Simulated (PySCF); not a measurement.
# [C5H3]+ (SMILES C#C[c+]1cc1): HF/3-21G (max memory mb 1860)

What is the vertical ionisation energy of [C5H3]+ at HF/3-21G (max memory mb 1860)? The job is set up through a Python script.

Program for the calculation: PySCF 2.14.0.

## (1) The molecule

[C5H3]+ has 8 atoms, charge +1, and is taken as a singlet. As SMILES, `C#C[c+]1cc1`. Geometry: relaxed at GFN2-xTB.

Bond lengths: C1–C2 1.211 Å, C2–C3 1.358 Å, C3–C4 1.400 Å, C3–C5 1.400 Å, C4–C5 1.359 Å, C1–H6 1.057 Å, C4–H7 1.069 Å, C5–H8 1.070 Å. Some angles: C1–C2–C3 179.6°, C2–C3–C4 150.9°, C2–C3–C5 151.0°, C4–C3–C5 58.1°, C3–C4–C5 60.9°, C3–C5–C4 61.0°, C2–C1–H6 179.5°, C3–C4–H7 148.3°, C5–C4–H7 150.7°, C3–C5–H8 148.4°.

## (2) The energy at HF/3-21G (max memory mb 1860)

File input.py:

```python
from pyscf import gto, scf

mol = gto.M(
    atom='''
C   -0.862560   1.875480   1.159810
C   -0.425870   0.914430   0.566020
C    0.071760  -0.159740  -0.099560
C    1.146870  -0.968630  -0.486750
C   -0.105080  -1.287640  -0.909580
H   -1.252070   2.710290   1.679100
H    2.198040  -1.162780  -0.452860
H   -0.771090  -1.921400  -1.456180
''',
    max_memory=1860,
    charge=1,
    verbose=3,
    basis='3-21g',
)

mf = scf.RHF(mol)
mf.conv_tol = 1e-10
mf.kernel()
if not mf.converged:
    mf = mf.newton().run(mf.mo_coeff, mf.mo_occ)

e_final = mf.e_tot
print('E = %.10f Eh' % e_final)
```

Launch:

```console
$ OMP_NUM_THREADS=1 python input.py
```

The program printed:

```text
converged SCF energy = -189.589201900664
E = -189.5892019007 Eh
```

Wall time 0.7 s (1 thread of Arm Neoverse V1, shared host); peak memory 0.11 GiB.

## (3) Doublet [C5H3]2+

File calc.py:

```python
from pyscf import gto, scf

mol = gto.M(
    atom=[
    ('C', (-0.862560, 1.875480, 1.159810)),
    ('C', (-0.425870, 0.914430, 0.566020)),
    ('C', (0.071760, -0.159740, -0.099560)),
    ('C', (1.146870, -0.968630, -0.486750)),
    ('C', (-0.105080, -1.287640, -0.909580)),
    ('H', (-1.252070, 2.710290, 1.679100)),
    ('H', (2.198040, -1.162780, -0.452860)),
    ('H', (-0.771090, -1.921400, -1.456180)),
],
    basis='3-21g',
    spin=1,
    max_memory=1860,
    verbose=3,
    charge=2,
)

calc0 = scf.UHF(mol)
calc0.conv_tol = 1e-10
calc0.kernel()
if not calc0.converged:
    calc0 = calc0.newton().run(calc0.mo_coeff, calc0.mo_occ)

energy = calc0.e_tot
print('E = %.10f Eh' % energy)
```

Launch:

```console
$ OMP_NUM_THREADS=1 python calc.py
```

The program printed:

```text
converged SCF energy = -189.030498033573  <S^2> = 0.76057344  2S+1 = 2.0105456
E = -189.0304980336 Eh
```

Run time: 0.86 s. Hardware: 1 thread of Arm Neoverse V1, shared host; peak memory 0.11 GiB.

## (4) Outcome

At HF/3-21G (max memory mb 1860):

```
                                            quantity          value
                       singlet [C5H3]+: total energy  -189.58920 Eh
                        singlet [C5H3]+: HOMO energy      -16.56 eV
                        singlet [C5H3]+: LUMO energy       -4.12 eV
                      singlet [C5H3]+: HOMO–LUMO gap       12.45 eV
                      doublet [C5H3]2+: total energy  -189.03050 Eh
doublet [C5H3]2+: HOMO energy (highest over α and β)      -24.29 eV
 doublet [C5H3]2+: LUMO energy (lowest over α and β)      -13.91 eV
                              doublet [C5H3]2+: ⟨S²⟩          0.761
vertical ionisation energy (to the doublet dication)      15.203 eV
```

What this shows: Removing an electron at fixed nuclei costs 15.20 eV (351 kcal/mol). −ε(HOMO) before ionisation, 16.56 eV, is 1.36 eV above this ionisation energy. Mulliken charges (singlet [C5H3]+) run from -0.52 on C2 to +0.46 on H6.
